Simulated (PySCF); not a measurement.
One ligand changed at a time: Mo(CO)5L. Isolated molecules, 0 K electronic values unless said otherwise. One relaxed conformer stands for each flexible species; it need not be the lowest. Multiplicities are imposed; where one is given, others were not computed. Strings in code marks are SMILES.

Calculation: TPSSh-D3(BJ)/def2-TZVP // BP86-D3(BJ)/def2-SVP (PySCF 2.14.0). All candidates: neutral, multiplicity 1. 

- HOMO–LUMO gap = 8.06 eV
- HOMO = -8.03 eV
- dipole moment = 3.83 D

Task: Say which member has these values.
(A) `CSC`
(B) `[C-]#[N+]C`
(C) `N`
(D) [Mo(CO)5(CNH)]

Result: B, `[C-]#[N+]C`. The others give `CSC`: 6.13 eV, -5.65 eV, 1.57 D; `N`: 7.58 eV, -6.91 eV, 1.81 D; [Mo(CO)5(CNH)]: 4.18 eV, -6.27 eV, 4.63 D
